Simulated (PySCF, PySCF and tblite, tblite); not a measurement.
# C₃H₆O₂: a scan of pseudorotation, part 4 of 4

PySCF and tblite. Atoms count from 0.

## 23. Couplings, coordinate held at 324.1: B3LYP/6-31G*+pcJ-1

Job settings and geometry (Å):

```
{"job": {"kind": "j", "xc": "B3LYP", "basis": {"default": "6-31G*", "H": "pcJ-1"}, "nuclei": ["H"], "every": 2, "pop": false}, "charge": 0, "multiplicity": 1}
C     -0.294161     1.084242     0.070516
C     -0.973547    -0.278955     0.248063
O      0.104576    -1.112625     0.613396
C      1.200522    -0.636079    -0.104401
O      1.028618     0.748233    -0.310295
H     -0.748656     1.696096    -0.711216
H     -0.270122     1.644955     1.012826
H     -1.421688    -0.618826    -0.695976
H     -1.713378    -0.307073     1.045729
H      2.111864    -0.825698     0.473920
H      1.278634    -1.133180    -1.090648
```

The log of the run:

```text
coarse grid: 9152 points
cycle   1  E = -268.2828457185  dE =  7.580e-01  |g| = 7.563e-01  |ddm| = 2.871e+00
cycle   2  E = -268.1545460047  dE =  1.283e-01  |g| = 1.128e+00  |ddm| = 1.390e+00
cycle   3  E = -268.3882960016  dE = -2.337e-01  |g| = 6.274e-02  |ddm| = 8.782e-01
cycle   4  E = -268.3890265617  dE = -7.306e-04  |g| = 2.379e-02  |ddm| = 6.067e-02
cycle   5  E = -268.3891569225  dE = -1.304e-04  |g| = 7.845e-03  |ddm| = 2.506e-02
cycle   6  E = -268.3891704530  dE = -1.353e-05  |g| = 1.022e-03  |ddm| = 6.177e-03
cycle   7  E = -268.3891706408  dE = -1.878e-07  |g| = 4.251e-04  |ddm| = 1.083e-03
final grid: 88272 points
cycle   8  E = -268.3483876121  dE = -2.440e-05  |g| = 6.135e-03  |ddm| = 1.881e-02
cycle   9  E = -268.3483820724  dE =  5.540e-06  |g| = 8.155e-03  |ddm| = 1.008e-02
cycle  10  E = -268.3483962272  dE = -1.415e-05  |g| = 8.365e-04  |ddm| = 5.517e-03
cycle  11  E = -268.3483963658  dE = -1.387e-07  |g| = 1.691e-04  |ddm| = 8.242e-04
cycle  12  E = -268.3483963712  dE = -5.321e-09  |g| = 3.342e-05  |ddm| = 1.411e-04
cycle  13  E = -268.3483963713  dE = -1.069e-10  |g| = 2.369e-05  |ddm| = 3.956e-05
converged SCF energy = -268.3483963713

Indirect spin-spin couplings (Hz)
  i      j    bonds     total        FC       PSO       DSO        SD
  5 H    6 H    2     -6.604    -6.142     1.810    -2.272         -
  5 H    7 H    3      7.142     6.991    -0.101     0.252         -
  5 H    8 H    3      0.505     0.996     1.047    -1.538         -
  5 H    9 H    4     -0.968    -0.179     1.684    -2.472         -
  5 H   10 H    4     -0.594    -0.170     0.824    -1.248         -
  6 H    7 H    3     10.097    10.994     1.723    -2.621         -
  6 H    8 H    3      6.629     6.502    -0.048     0.174         -
  6 H    9 H    4     -0.761    -0.339     0.786    -1.208         -
  7 H    8 H    2     -8.246    -7.769     1.808    -2.285         -
  7 H    9 H    4     -1.352    -0.550     1.602    -2.404         -
  7 H   10 H    4      0.377     0.262    -0.358     0.473         -
  8 H    9 H    4     -1.265    -0.580     1.469    -2.154         -
  8 H   10 H    4     -1.447    -0.679     1.560    -2.328         -
  9 H   10 H    2     -0.110     0.277     1.670    -2.056         -
```

It took 6.1 s on 1 thread of Intel Xeon Platinum 8375C at 2.90GHz, shared host; peak memory 0.63 GiB.

In short: HOMO -6.82 eV, LUMO 1.33 eV; dipole 1.30 D.

## 24. The scan in numbers

Job settings and geometry (Å):

```
{"job": {"smiles": "C1COCO1", "charge": 0, "mult": 1, "motion": "pseudorotation", "what": "5-membered ring", "atoms": [0, 1, 2, 3, 4], "ring": [0, 1, 2, 3, 4], "study": "scan", "drives": [{"terms": [["phase", [0, 1, 2, 3, 4], 1]], "values": [0, 18, 36, 54, 72, 90, 108, 126, 144, 162, 180, 198, 216, 234, 252, 270, 288, 306, 324, 342], "periodic": true}], "seed": 92, "jobs": [{"kind": "nmr", "xc": "PBE0", "basis": "pcSseg-1", "solvent": "benzene", "every": 2}, {"kind": "j", "xc": "B3LYP", "basis": {"default": "6-31G*", "H": "pcJ-1"}, "nuclei": ["H"], "every": 2}], "xc": "PBE0", "basis": "pcSseg-1", "kind": "scan"}, "charge": 0, "multiplicity": 1}
C     -0.261352     1.063881    -0.012330
C     -0.996414    -0.274489     0.238219
O     -0.071840    -1.260837    -0.175927
C      1.181419    -0.645256    -0.128505
O      0.993028     0.677211    -0.537945
H     -0.755758     1.696152    -0.750867
H     -0.130474     1.624043     0.922113
H     -1.901105    -0.388837    -0.360027
H     -1.240588    -0.398555     1.300766
H      1.591014    -0.677809     0.902476
H      1.862004    -1.148058    -0.818120
```

The log of the run:

```text
coordinate    xTB      DFT (kcal/mol)
     0.00    0.061    0.002
    18.00    0.000        -
    36.00    0.062    0.020
    53.90    0.217        -
    71.90    0.398    0.244
    90.00    0.539        -
   108.00    0.594    0.444
   126.00    0.539        -
   144.10    0.397    0.246
   162.10    0.216        -
   180.00    0.061    0.000
   198.00    0.000        -
   216.00    0.063    0.033
   233.90    0.216        -
   251.90    0.397    0.237
   270.00    0.540        -
   288.00    0.594    0.432
   306.00    0.539        -
   324.10    0.397    0.238
   342.10    0.216        -
```

Shieldings (ppm) of atoms that vary much, hydrogens weighed ten times:

```
coordinate (°)  DFT energy (kcal/mol)     O2     O4     H9    H10     H7
           0.0                   0.00  257.8  270.2  26.18  26.85  27.81
          36.0                   0.02  270.4  258.1  26.18  26.84  27.71
          71.9                   0.24  281.7  262.1  26.09  26.48  27.53
         108.0                   0.44  275.6  275.6  26.20  26.20  27.47
         144.1                   0.25  262.2  281.7  26.48  26.10  27.38
         180.0                   0.00  257.8  270.1  26.85  26.18  27.42
         216.0                   0.03  270.4  258.4  26.82  26.16  27.60
         251.9                   0.24  281.7  262.0  26.48  26.10  27.75
         288.0                   0.43  275.6  275.5  26.21  26.20  27.83
         324.1                   0.24  262.2  281.7  26.10  26.48  27.81
```

Couplings (Hz) that vary most among those listed at every point:

```
coordinate (°)  H5–H8  H6–H7  H6–H8  H5–H7  H9–H10  H8–H9
           0.0    3.0    8.0    8.9    9.9    -1.4   -1.0
          36.0    7.9    3.0    8.9    9.9    -1.4   -1.3
          71.9   10.1    0.5    6.6    7.1    -0.1   -0.8
         108.0   10.1    0.0    5.7    5.7     0.7    0.2
         144.1   10.1    0.5    7.2    6.6    -0.1    0.4
         180.0    8.0    3.0    9.9    8.9    -1.4    0.4
         216.0    3.1    7.9    9.9    8.9    -1.2    0.4
         251.9    0.5   10.1    7.1    6.6    -0.1   -0.6
         288.0    0.0   10.1    5.7    5.6     0.6   -1.4
         324.1    0.5   10.1    6.6    7.1    -0.1   -1.3
```

## 25. What came out

What follows sums up all 4 parts.

```
                   quantity                        value
energy range along the scan  DFT 0.44, xTB 0.59 kcal/mol
             range of σ(O2)           257.8 to 281.7 ppm
```

In words: The coupling H5–H8 swings from 0.0 to 10.1 Hz along the coordinate. The DFT energy changes by 0.44 kcal/mol over the points computed, against kT of 0.59 kcal/mol at 298 K, so the motion is nearly free over this range.
